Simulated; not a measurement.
An input:

```yaml
crystal:
  lattice:
    - [-1.9723646451, 1.9763593094, 1.6017198635]
    - [1.9763593094, -1.9723646451, 1.6017198635]
    - [1.9696282644, 1.9696282644, -1.5968776592]
  atoms:
    - { symbol: Pa, position: [0.0, 0.0, 0.0] }
hamiltonian:
  xc: pbesol
  pseudopotentials:
    kind: paw_fr
    paw:
      Pa: "pseudopotentials/Pa.paw"
basis:
  ecutwfc: 420
  fft_grid_basis: typed
kpoints:
  mp_grid: { grid: [13, 13, 11], shift: [0, 0, 0] }
magnetization:
  noncollinear: true
  spin_orbit: true
scf:
  occupations: { method: fermi_dirac, width: 0.1 }
```

and its output:

```
Warning: the record states the generating functional pbe (its physics header spells it `PBE`), which answers neither for hamiltonian.xc's functional nor for the pbesol family's — results may be inconsistent (PPs are generated against a specific XC)
band count auto-derived: 32 (N_el = 13.0; filled up to band 13; 22 by the electrons, moments and atoms)
Engine: dft, x86_64-unknown-linux-gnu
Pseudopotentials: kind: paw_fr
Pseudopotential: Pa, paw_fr, valence charge 13, recommended cutoff 420 eV (normal) 
Functional definition: PBEsol
  exchange = pbesol_x
  correlation = pbesol_c
non-collinear run that drives no moment, with spin-orbit: no starting moment large enough to seed its density (crystal.atoms[].spin), no starting occupations that ask for one, no magnetisation constraint and no magnetic field, so the semilocal B_xc is pinned to zero
Crystal: 1 atoms, lattice volume = 24.940 Å³
Basis set: ecut = 420 eV, 513 PW (Γ)
Bands: 32, of which v1, the nominal top of the filled ones, is band 13 counted from 1 (12 counted from 0)
Symmetry: 4 space group operations + 4 with time reversal
Magnetic group: BNS 12.59 (UNI 66), of the structure as read, at distance tolerance 2.9e-5 Å
k-points: 504 of 1859
Projection manifold: j_resolved (fully-relativistic pseudo-atomic orbitals)
Non-local potential: Pa, projectors of the file, l = 0: 3, l = 1: 4, l = 2: 4, l = 3: 6
PAW form: soft (Blöchl's): semilocal exchange-correlation on the pseudo side does not see the compensation charge
PAW frozen core: Pa, regenerated for the run's functional, and the local potential with it (the file was generated under x = pbe(κ = 0.804, μ = 0.2195149727645171), c = pbe(β = 0.06672455060314922))
PAW one-centre angular grid: Pa, 590 points (default); XC on 64 Gauss nodes
Initial density: superposition of atomic densities (chi_scale 0.1, normalization cell)
Initial wavefunctions: pseudopotential atomic-orbital guess
Functional: x = pbesol(κ = 0.804, μ = 0.12345679012345678), c = pbesol(β = 0.046)
SCF iter   1: F=—  HF=-13544.609485 eV  |F-HF|=—  |Δ(HF+E_count)|=         —  Δρ=7.86e-2  dr2=1.89e0  dr2_m=0.00e0 (ungated)  ethr=3.10e-3  |M|=0.00e0 ∫|m|=0.00e0 μB  |m|>n=0.0e0 m-floor=0.0e0 τ_xc=0.0e0  β_m=0.30  ⟨swp⟩=5.9  Hψ=42174  notcnv=0  defer=200
SCF iter   2: F=—  HF=-13544.274094 eV  |F-HF|=—  |Δ(HF+E_count)|=   3.35e-1  Δρ=5.05e-2  dr2=7.92e-1  dr2_m=0.00e0 (ungated)  ethr=3.10e-3  |M|=0.00e0 ∫|m|=0.00e0 μB  |m|>n=0.0e0 m-floor=0.0e0 τ_xc=0.0e0  β_m=0.55  ⟨swp⟩=2.4  Hψ=14586  notcnv=0  defer=1932
SCF iter   3: F=—  HF=-13544.033097 eV  |F-HF|=—  |Δ(HF+E_count)|=   2.41e-1  Δρ=1.48e-2  dr2=4.93e-2  dr2_m=0.00e0 (ungated)  ethr=3.10e-3  |M|=0.00e0 ∫|m|=0.00e0 μB  |m|>n=0.0e0 m-floor=0.0e0 τ_xc=0.0e0  β_m=0.73  ⟨swp⟩=2.5  Hψ=14434  notcnv=0  defer=1932
SCF iter   4: F=—  HF=-13544.039210 eV  |F-HF|=—  |Δ(HF+E_count)|=   6.11e-3  Δρ=5.60e-3  dr2=9.01e-3  dr2_m=0.00e0 (ungated)  ethr=3.79e-4  |M|=0.00e0 ∫|m|=0.00e0 μB  |m|>n=0.0e0 m-floor=0.0e0 τ_xc=0.0e0  β_m=0.68  ⟨swp⟩=2.3  Hψ=14929  notcnv=0  defer=1696
SCF iter   5: F=—  HF=-13544.036811 eV  |F-HF|=—  |Δ(HF+E_count)|=   2.40e-3  Δρ=1.16e-3  dr2=3.83e-4  dr2_m=0.00e0 (ungated)  ethr=6.93e-5  |M|=0.00e0 ∫|m|=0.00e0 μB  |m|>n=0.0e0 m-floor=0.0e0 τ_xc=0.0e0  β_m=0.75  ⟨swp⟩=2.6  Hψ=11335  notcnv=0  defer=1674
SCF iter   6: F=—  HF=-13544.036715 eV  |F-HF|=—  |Δ(HF+E_count)|=   9.61e-5  Δρ=1.19e-4  dr2=3.49e-6  dr2_m=0.00e0 (ungated)  ethr=2.95e-6  |M|=0.00e0 ∫|m|=0.00e0 μB  |m|>n=0.0e0 m-floor=0.0e0 τ_xc=0.0e0  β_m=0.69  ⟨swp⟩=2.3  Hψ=10365  notcnv=0  defer=1670
SCF iter   7: F=—  HF=-13544.036714 eV  |F-HF|=—  |Δ(HF+E_count)|=   2.50e-7  Δρ=3.62e-5  dr2=3.53e-7  dr2_m=0.00e0 (ungated)  ethr=2.69e-8  |M|=0.00e0 ∫|m|=0.00e0 μB  |m|>n=0.0e0 m-floor=0.0e0 τ_xc=0.0e0  β_m=0.71  ⟨swp⟩=2.1  Hψ=10824  notcnv=0  defer=1670
SCF iter   8: F=-13544.036714 eV  HF=-13544.036714 eV  |F-HF|=7.51e-9  |Δ(HF+E_count)|=   7.90e-8  Δρ=6.10e-6  dr2=1.02e-8  dr2_m=0.00e0 (ungated)  ethr=7.69e-10  |M|=0.00e0 ∫|m|=0.00e0 μB  |m|>n=0.0e0 m-floor=0.0e0 τ_xc=0.0e0  ⟨swp⟩=2.0  Hψ=13453  notcnv=0
SCF 1 converged in 8 iterations: F = -13544.036714 eV  dr2 = 1.02e-8
SCF converged after 8 iterations
Magnetization: |M| = 0.0000 μB,  M = (+0.0000, +0.0000, +0.0000) μB
Absolute magnetization: 0.0000 μB (∫|m|)
  site 0: m = (+0.0000, +0.0000, +0.0000) μB, |m| = 0.0000 μB  (R = 1.32 Å)
Free energy (F): -13544.036714 eV
Harris-Foulkes:  -13544.036714 eV  (|F-HF|=7.51e-9)
Internal energy: -13543.957129 eV  (E = F + TS)
E sigma→0 (E₀):  -13543.996922 eV
Entropy (-TS):   -0.079585 eV (-79.585 meV/atom)
Fermi energy:    19.937454 eV
--- Per-component energies (eV) ---
  E_band       = 56.284895
  E_kinetic    = 251.138086
  E_local      = -289.107686  (includes V_loc(G=0)·N_el)
  E_nonlocal   = 189.914014
  E_hartree    = 93.878796
  E_xc         = -234.745549
  E_vxc        = -179.858326  (∫ρ·V_xc dr)
  E_paw        = -12354.491181  (= ΣΔE_a)
  E_vpaw       = -103.560686  (= ΣTr[D̂ρ^β])
  E_aug_tail   = 0.000003  (compensation charges beyond the density's cutoff)
  E_ewald      = -1200.699400
  E_core_change = 0.155786  (= ΣΔE_core)
  E_smearing   = -0.079585  (= −TS)
  E_closure    = 0.000000  (closes the sum)
  Σ components = -13544.036714   (vs F -13544.036714, Δ=0.00e0)
```

The run behind this took 8.4 s of wall time on 4 threads (processor not recorded). The program was a development build.
